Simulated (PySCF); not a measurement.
Isomers of C4H12Si. Computed with PBE0-D3(BJ)/def2-SVP geometry optimisation, gas phase in PySCF 2.14.0. Energies are electronic, without zero-point or thermal terms, for one conformer each. No frequencies were run at this level. Point groups hold within 0.08 Å.

Question: Order them by energy at this level, lowest first, and give relative energies in kcal/mol.
A. `[Si](C)(C)(C)C`
B. `[CH3:1][CH2:2][CH2:3][SiH2:4][CH3:5]` with C1–C2–C3–Si4 179°, C2–C3–Si4–C5 -61°
C. SiHMe2Et (`C(C)[SiH](C)C`)
D. Si(tBu)H3, `[H][Si]([H])([H])C(C)(C)C`

Answer: A (0.0), C (11.4), B (19.9), D (28.8).

| SMILES | E (Eh) | E rel (kcal/mol) | dipole (D) | point group | A, B, C (MHz) |
| --- | --- | --- | --- | --- | --- |
| C[Si](C)(C)C | -448.66900 | 0.0 | 0.00 | Td | 3082, 3079, 3077 |
| [H][Si](C)(C)CC | -448.65081 | 11.4 | 0.62 | C1 | 5094, 2494, 1879 |
| CCC[SiH2]C | -448.63734 | 19.9 | 0.81 | C1 | 7955, 1692, 1522 |
| [H][Si]([H])([H])C(C)(C)C | -448.62312 | 28.8 | 0.82 | near C3v | 4321, 2819, 2819 |

How do the relative energies change in single points at PBE0/pcSseg-1 (no added dispersion term) on the same geometries?

| SMILES | PBE0-D3(BJ)/def2-SVP (kcal/mol) | PBE0/pcSseg-1 (kcal/mol) | shift |
| --- | --- | --- | --- |
| C[Si](C)(C)C | 0.0 | 0.0 | 0.0 |
| [H][Si](C)(C)CC | 11.4 | 12.0 | +0.6 |
| CCC[SiH2]C | 19.9 | 20.8 | +0.9 |
| [H][Si]([H])([H])C(C)(C)C | 28.8 | 31.0 | +2.2 |

Each column counts from its own lowest isomer. The order is unchanged; the largest shift is 2.2 kcal/mol.

Wall time of the runs with 17 atoms in the input: PBE0/pcSseg-1 NMR shielding (4 runs), 11 to 23 s each; PBE0-D3(BJ)/def2-SVP geometry optimisation (4 runs), 33 to 37 s each. They ran on one thread of Arm Neoverse V1 or Intel Xeon 6975P-C. This isn't a like-for-like benchmark. The hosts were shared with other jobs, which can slow a run.
